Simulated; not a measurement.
Born–Oppenheimer molecular dynamics of C₄H₆O₂ (12 atoms, charge 0, multiplicity 1). It starts at the highest image of a converged band. Of that band: The profile has 2 maxima (images 2, 6) with wells between them (image 4): this band takes more than one step, which may be the mechanism or a detour left from its start path. Neighbouring images differ by up to 2.8 eV, so the band resolves the path poorly. A vibrational analysis at the climbing image gives one clearly imaginary mode, 2139i cm⁻¹: a first-order saddle point.

All numbers below come from an electronic-structure code, RKS PBE0-D4/def2-SVP.

```json
{"ensemble": "NVE (velocity Verlet)", "time step": "0.5 fs", "steps asked": "200", "starting velocities drawn for": "100 K", "seed": "6673"}
```

First frame:

```xyz
12
Properties=species:S:1:pos:R:3
C 0.341 -1.533 0.975
C 0.460 -0.335 0.232
O 1.476 0.326 0.649
C -0.348 0.201 -0.900
C -0.738 1.654 -0.670
O -1.815 2.092 -0.958
H -0.173 -2.421 0.596
H 0.146 -1.326 2.038
H 1.611 -0.815 1.208
H 0.292 0.209 -1.802
H -1.245 -0.393 -1.108
H 0.067 2.286 -0.224
```

Task: How far do the bonds stretch over the last three quarters of this one trajectory? (Pairs bonded in most of those frames.)

Result: 
```
  bond  mean (Å)  spread (Å)  shortest  longest
 C1–C2     1.554       0.107      1.37     1.68
 C1–H7     1.114       0.032      1.05     1.17
 C1–H8     1.112       0.032      1.05     1.18
 C1–H9     1.160       0.133      0.94     1.35
 C2–O3     1.213       0.032      1.14     1.27
 C2–C4     1.564       0.091      1.37     1.71
 C4–C5     1.546       0.072      1.43     1.68
C4–H10     1.109       0.008      1.10     1.13
C4–H11     1.108       0.018      1.07     1.15
 C5–O6     1.202       0.008      1.19     1.22
C5–H12     1.119       0.005      1.11     1.13
```

Mean temperature of the second half: 1109 K. The conserved energy stayed within 0.97 meV per atom of its start (net change -0.3 meV per atom), so the integration is sound. The kinetic energy rose, since the run started high on the potential surface and went downhill. A run of 0.1 ps of so small a system gives no equilibrium averages. The orbitals stay closed-shell, which can raise the energy where a bond breaks towards radicals; this wasn't checked here.

The run took 7.4 min on 2 threads of Intel(R) Xeon(R) Platinum 8488C (Sapphire Rapids), on a shared host, peak memory 0.28 GiB.
